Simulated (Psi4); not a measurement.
**CH3NaS (SMILES C[S][Na]): revPBE/def2-SVPD**

What is the vertical ionisation energy of CH3NaS at revPBE/def2-SVPD? 

The calculation is run with Psi4 1.11.

10 further runs of the same task are left out: 9 that didn't finish, 1 set aside as unsound or not needed.

## (1) Starting point

CH3NaS: 6 atoms, total charge 0, spin state singlet. SMILES: `C[S][Na]`. The shape is that of a PBE0-D4/def2-TZVP optimisation.

Bond lengths: C1–S2 1.822 Å, S2–Na3 2.478 Å, C1–H4 1.092 Å, C1–H5 1.092 Å, C1–H6 1.092 Å. Angles: C1–S2–Na3 107.5°, S2–C1–H4 108.5°, S2–C1–H5 112.2°, S2–C1–H6 112.2°, H4–C1–H5 107.6°, H4–C1–H6 107.6°, H5–C1–H6 108.6°.

## (2) The energy at revPBE/def2-SVPD

File input.dat:

```
memory 1600 mb

molecule geom {
  0 1
  C     -0.413100     0.331700    -0.391900
  S     -0.168900    -1.222400     0.527100
  Na     2.035300    -1.083000     1.651500
  H     -1.385700     0.292700    -0.886900
  H      0.344900     0.476700    -1.165000
  H     -0.412500     1.204300     0.265200
  units angstrom
  symmetry c1
  no_reorient
  no_com
}

set basis def2-SVPD
set puream true
set e_convergence 1e-09
set d_convergence 1e-08
set scf_type pk
set dft_radial_points 99
set dft_spherical_points 590

energy('revpbe')
```

Started as:

```sh
psi4 -n 1 input.dat output.dat
```

output.dat:

```text
[...]
  Running in c1 symmetry.
[...]
  Nuclear repulsion =  100.027039278188269
[...]
  Multiplicity = 1
[...]
  Nalpha       = 18
  Nbeta        = 18
[...]
    Number of basis functions: 89
[...]
   @RKS iter   1:  -599.75935195148361   -9.70668e-02   8.13390e-03 DIIS/ADIIS
[...]
   @RKS iter  12:  -600.08707832883363   -3.97904e-12   1.97077e-09 DIIS
[...]
    Orbital Energies [Eh]
    ---------------------
    Doubly Occupied:
       1A    -87.962157     2A    -37.965905     3A     -9.890014
       4A     -7.589946     5A     -5.613302     6A     -5.606335
       7A     -5.603799     8A     -2.094282     9A     -1.068343
      10A     -1.067459    11A     -1.065621    12A     -0.632805
      13A     -0.491637    14A     -0.334009    15A     -0.333911
      16A     -0.265807    17A     -0.153562    18A     -0.136080
[...]
  @RKS Final Energy:  -600.08707832883363
   => Energetics <=
    Nuclear Repulsion Energy =            100.0270392781882691
    One-Electron Energy =               -1031.2164467355223678
    Two-Electron Energy =                 377.6543855183783762
    DFT Exchange-Correlation Energy =     -46.5520563898778335
    Empirical Dispersion Energy =           0.0000000000000000
    VV10 Nonlocal Energy =                  0.0000000000000000
    Total Energy =                       -600.0870783288336270
[...]
 Multipole Moments:
 ------------------------------------------------------------------------------------
     Multipole            Electronic (a.u.)      Nuclear  (a.u.)        Total (a.u.)
 ------------------------------------------------------------------------------------
 L = 1.  Multiply by 2.5417464519 to convert [e a0] to [Debye]
 Dipole X            :        -27.1029568           29.7707454            2.6677886
 Dipole Y            :         52.3970874          -51.9816414            0.4154460
 Dipole Z            :        -41.2106499           42.4470282            1.2363783
 Magnitude           :                                                    2.9695661
[...]
```

It took 22 s on 1 thread of Intel Xeon Platinum 8259CL at 2.50GHz (Skylake/Cascade Lake), shared host; peak memory 0.73 GiB.

## (3) The doublet cation

File run.py:

```python
import psi4

psi4.set_memory('1600 MB')
psi4.set_num_threads(1)
psi4.set_output_file('run.log', False)

geom = psi4.geometry("""
1 2
C
S 1 1.821928
Na 2 2.478347 1 107.46208
H 1 1.092015 2 108.51529 3 -179.44298
H 1 1.09237 4 107.57526 2 121.55706
H 1 1.092342 4 107.5595 5 116.84335
symmetry c1
""")

psi4.set_options({
    'reference': 'uks',
    'puream': True,
    'e_convergence': 1e-09,
    'd_convergence': 1e-08,
    'scf_type': 'pk',
    'dft_radial_points': 99,
    'dft_spherical_points': 590,
    'maxiter': 200,
})

energy_value, wavefunction = psi4.energy('revpbe/def2-SVPD', return_wfn=True)
psi4.oeprop(wavefunction, 'LOWDIN_CHARGES', 'MULLIKEN_CHARGES', 'WIBERG_LOWDIN_INDICES')
print('E =', round(energy_value, 9))
```

Started as:

```sh
python run.py
```

run.log:

```text
[...]
  Running in c1 symmetry.
[...]
  Nuclear repulsion =  100.027045579937408
[...]
  Multiplicity = 2
[...]
  Nalpha       = 18
  Nbeta        = 17
[...]
    Number of basis functions: 89
[...]
   @UKS iter   1:  -599.63688922090955    2.53959e-02   6.80448e-03 ADIIS/DIIS
[...]
   @UKS iter  12:  -599.83342500932122   -1.13687e-12   2.14636e-09 DIIS
[...]
   @S^2 Observed:                7.531151927E-01
[...]
    Orbital Energies [Eh]
    ---------------------
    Alpha Occupied:
       1A    -88.263778     2A    -38.173010     3A    -10.111589
       4A     -7.890890     5A     -5.917888     6A     -5.910138
       7A     -5.901175     8A     -2.298643     9A     -1.272156
      10A     -1.271949    11A     -1.271005    12A     -0.889604
      13A     -0.748727    14A     -0.563561    15A     -0.551824
      16A     -0.521296    17A     -0.439475    18A     -0.412167
    Alpha Virtual:
      19A     -0.226910    20A     -0.187479    21A     -0.151897
      22A     -0.139203    23A     -0.128724    24A     -0.088378
      25A     -0.079619    26A     -0.077802    27A     -0.068721
[...]
  @UKS Final Energy:  -599.83342500932122
   => Energetics <=
    Nuclear Repulsion Energy =            100.0270455799374076
    One-Electron Energy =               -1022.3442754407170696
    Two-Electron Energy =                 368.7936759877773056
    DFT Exchange-Correlation Energy =     -46.3098711363188045
    Empirical Dispersion Energy =           0.0000000000000000
    VV10 Nonlocal Energy =                  0.0000000000000000
    Total Energy =                       -599.8334250093212177
[...]
 Multipole Moments:
 ------------------------------------------------------------------------------------
     Multipole            Electronic (a.u.)      Nuclear  (a.u.)        Total (a.u.)
 ------------------------------------------------------------------------------------
 L = 1.  Multiply by 2.5417464519 to convert [e a0] to [Debye]
 Dipole X            :         -0.0008862            0.0002462           -0.0006400
 Dipole Y            :         -5.9614153            3.7473890           -2.2140263
 Dipole Z            :          7.0388763           -6.6062774            0.4325990
 Magnitude           :                                                    2.2558933
[...]
  Mulliken Charges: (a.u.)
   Center  Symbol    Alpha    Beta     Spin     Total
       1     C     2.85306  2.94816 -0.09510  0.19878
       2     S     8.70390  7.70384  1.00006 -0.40775
       3    NA     5.02071  5.01871  0.00201  0.96058
       4     H     0.46722  0.47040 -0.00318  0.06238
       5     H     0.47761  0.42888  0.04873  0.09350
       6     H     0.47749  0.43000  0.04749  0.09250
   Total alpha = 18.00000, Total beta = 17.00000, Total charge =  1.00000
  Lowdin Charges: (a.u.)
   Center  Symbol    Alpha    Beta     Spin     Total
[...]
```

Standard output:

```text
E = -599.833425009
```

It took 33 s on 1 thread of Intel Xeon Platinum 8259CL at 2.50GHz (Skylake/Cascade Lake), shared host; peak memory 0.73 GiB.

## (4) Results

At revPBE/def2-SVPD:

| quantity | value |
| --- | --- |
| singlet CH3NaS: total energy | -600.08708 Eh |
| singlet CH3NaS: dipole moment | 7.55 D |
| singlet CH3NaS: HOMO energy | -3.70 eV |
| singlet CH3NaS: LUMO energy | -2.15 eV |
| singlet CH3NaS: HOMO–LUMO gap | 1.56 eV |
| doublet cation: total energy | -599.83343 Eh |
| doublet cation: HOMO energy (highest over α and β) | -10.89 eV |
| doublet cation: LUMO energy (lowest over α and β) | -10.18 eV |
| doublet cation: ⟨S²⟩ | 0.753 |
| vertical ionisation energy (to the doublet cation) | 6.902 eV |

In words: Removing an electron at fixed nuclei costs 6.90 eV (159 kcal/mol). −ε(HOMO) before ionisation, 3.70 eV, is 3.20 eV below this ionisation energy.
